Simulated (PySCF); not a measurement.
Match the calculated data to a structure.

All candidates are C5H9P.

| technique | computed result |
| --- | --- |
| NMR, other nuclei | isotropic shieldings of nuclei other than C and H, by class: 336 (1 P) ppm [GIAO PBE0/pcSseg-1] |
| Dipole | 1.58 D [B3LYP/def2-SVPD] |
| Rotational structure | rotational constants A, B, C: 3.621, 1.937, 1.343 GHz [GFN2-xTB] |
| Triplet | lowest triplet excitation (Tamm–Dancoff): 3.40 eV [TDA B3LYP/def2-SVPD] |
| 1H NMR | chemical shifts (computed TMS as zero) by class: 2.39 (1 H), 1.46 (1 H), 1.42 (1 H), 1.37 (3 H), 1.31 (3 H) ppm [GIAO PBE0/pcSseg-1] |
| UV, first state | lowest singlet excitation: 4.40 eV (281 nm, f = 0.000) [TDDFT B3LYP/def2-SVPD] |
| Polarisability | 86.3 au [B3LYP/def2-SVPD] |
| 13C NMR | chemical shifts (computed TMS as zero) by class: 195.6 (1 C), 41.2 (1 C), 36.3 (1 C), 26.5 (1 C), 15.8 (1 C) ppm [GIAO PBE0/pcSseg-1] |

Electronic properties: PySCF, gas phase, density fitting. Levels stand in brackets. The structure is a single GFN2-xTB conformer in the gas phase; no vibrational or solvent corrections. NMR classes are plain means over equivalent atoms (diastereotopic ones count apart unless rotation or inversion swaps them), as if these changed places fast.

**Question.** Which candidate is it?
A. `CC1=CCCP1`
B. `CC1=CCPC1`
C. `C=CC/P=C\C`
D. `CCCCC#P`
E. `CC[C@H](C)C#P`

**Answer.** E. It is `CC[C@H](C)C#P`. Numbering: `[CH3:1][CH2:2][C@H:3]([CH3:4])[C:5]#[P:6]`. 5 carbons fall into 5 classes; from least to most shielded: triply bonded carbon [C5] (195.6 ppm), sp3 CH carbon [C3] (41.2 ppm), chain CH2 carbon [C2] (36.3 ppm), methyl carbon [C4] (26.5 ppm), methyl carbon [C1] (15.8 ppm). Hydrogen classes from least to most shielded: 1 H on an sp3 CH carbon, C3 (2.39 ppm), 1 H on a chain CH2 carbon, C2 (1.46 ppm), 1 H on a chain CH2 carbon, C2 (1.42 ppm), 3 H on a methyl carbon, C4 (1.37 ppm, a mean of values up to 0.6 ppm apart in this geometry), 3 H on a methyl carbon, C1 (1.31 ppm, a mean of values up to 1.1 ppm apart in this geometry). The other shieldings belong to: 336 ppm, phosphorus bonded to C [P6]. The optimised geometry has point group C1 and is an asymmetric top.

The others, at the same levels:
- `CCCCC#P` fails: its computed 13C shifts are 190.7 (1 C), 36.6 (1 C), 33.4 (1 C), 26.1 (1 C), 16.8 (1 C) ppm, 1H shifts are 2.72 (2 H), 1.72 (2 H), 1.44 (2 H), 1.08 (3 H) ppm and rotational constant A is 5.788 GHz (against 3.621 GHz).
- `CC1=CCPC1` fails: its computed 13C shifts are 150.4 (1 C), 133.9 (1 C), 36.1 (1 C), 32.7 (1 C), 21.3 (1 C) ppm, 1H shifts are 5.91 (1 H), 3.32 (1 H), 2.55 (2 H), 2.33 (2 H), 1.99 (3 H) ppm and rotational constant A is 5.710 GHz (against 3.621 GHz).
- `C=CC/P=C\C` fails: its computed 13C shifts are 196.9 (1 C), 144.6 (1 C), 122.7 (1 C), 39.1 (1 C), 23.8 (1 C) ppm, 1H shifts are 8.55 (1 H), 6.40 (1 H), 5.50 (1 H), 5.40 (1 H), 2.99 (2 H), 2.38 (3 H) ppm and lowest triplet excitation (Tamm–Dancoff) is 2.87 eV (against 3.40 eV).
- `CC1=CCCP1` fails: its computed 13C shifts are 146.0 (1 C), 144.0 (1 C), 41.4 (1 C), 26.1 (1 C), 22.2 (1 C) ppm, 1H shifts are 6.23 (1 H), 3.95 (1 H), 2.72 (2 H), 2.13 (3 H), 1.95 (2 H) ppm and rotational constant A is 4.381 GHz (against 3.621 GHz).

Each candidate is one conformer, not necessarily the lowest. Dipoles, sizes and rotational constants follow the conformer. The torsions of the flexible species, by atom-mapped SMILES:
- `[CH3:1][CH2:2][C@H:3]([CH3:4])[C:5]#[P:6]`: C1–C2–C3–C4 -174°
- `[CH3:1][CH2:2][CH2:3][CH2:4][C:5]#[P:6]`: C1–C2–C3–C4 179°, C2–C3–C4–C5 -64°
- `[CH2:1]=[CH:2][CH2:3]/[P:4]=[CH:5]\[CH3:6]`: C1–C2–C3–P4 112°, C2–C3–P4–C5 179°

The conformers of `CC1=CCPC1` and `CC1=CCCP1` aren't listed.

Timing: 10 timed runs behind this (inputs of 15 atoms) needed 16 to 79 s of wall time each (median 28 s), on one thread of Arm Neoverse V1 or Intel Xeon Platinum 8488C (where recorded). Of these: PBE0/pcSseg-1 NMR shielding (5 runs), 16 to 46 s each; TDDFT B3LYP/def2-SVPD (3 runs), 26 to 69 s each; TDDFT PBE0/def2-SVPD, 79 s. This isn't a like-for-like benchmark. Some hosts were shared, so the times are rough.
